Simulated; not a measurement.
Program: an electronic-structure code.

Input:

```yaml
crystal:
  periodic: [false, false, false]
  atoms:
    - { symbol: Si, position_ang: [0.383536, 0.021755, -0.033466] }
    - { symbol: O, position_ang: [0.732276, -0.270585, 1.568003] }
    - { symbol: C, position_ang: [-0.26143, -0.401761, 2.558758] }
    - { symbol: H, position_ang: [-0.954135, -1.238617, 2.343617] }
    - { symbol: H, position_ang: [0.230014, -0.605338, 3.523292] }
    - { symbol: H, position_ang: [-0.861923, 0.522339, 2.668013] }
    - { symbol: H, position_ang: [1.685712, 0.092091, -0.745968] }
    - { symbol: H, position_ang: [-0.363508, 1.310266, -0.195176] }
    - { symbol: H, position_ang: [-0.460641, -1.074149, -0.608374] }
basis:
  gaussian: { orbitals: def2-SVP }
hamiltonian:
  xc: r2scan
  dispersion: d4
neb:
  order_check: false
  images: 2
  f_tol: 0.03
  max_iterations: 8
  climbing: true
  final_atoms:
    - { symbol: Si, position_ang: [0.18056162, 0.28719045, -0.66230716] }
    - { symbol: O, position_ang: [0.8476379, -0.04356948, 1.21281312] }
    - { symbol: C, position_ang: [-0.04860129, -0.40458399, 2.27914015] }
    - { symbol: H, position_ang: [-0.5197125, -1.37889851, 2.07871738] }
    - { symbol: H, position_ang: [0.49995512, -0.41734314, 3.23294683] }
    - { symbol: H, position_ang: [-0.81850422, 0.37535449, 2.29865659] }
    - { symbol: H, position_ang: [1.60762587, -0.64401628, 1.1784682] }
    - { symbol: H, position_ang: [-0.72730209, 1.38083034, -0.09046951] }
    - { symbol: H, position_ang: [-0.89175939, -0.79896288, -0.4492666] }
  initial_path: idpp
  optimiser: cg
```

Run as:

```bash
$ dft run input.yaml --threads 2 --pin off --max-ram 3072MiB --backend cpu --events-out ev --progress --plain --runs-dir out
```

Question: Does this input run?

Answer: The program refused the input.

```
Error: YAML parse error: error: line 35 column 14: unknown variant `cg`, expected one of quadratic_models, fire, lbfgs
  --> <input>:35:14
   |
33 |     - { symbol: H, position_ang: [-0.89175939, -0.79896288, -0.4492666] }
34 |   initial_path: idpp
35 |   optimiser: cg
   |              ^ unknown variant `cg`, expected one of quadratic_models, fire, lbfgs
```

The r2SCAN-D4/def2-SVP path search behind this (9 atoms in its input) lasted 0.02 s of wall time on 2 threads of AMD EPYC 9R45 (Zen 5). The host was shared with other jobs. The program was a development build.
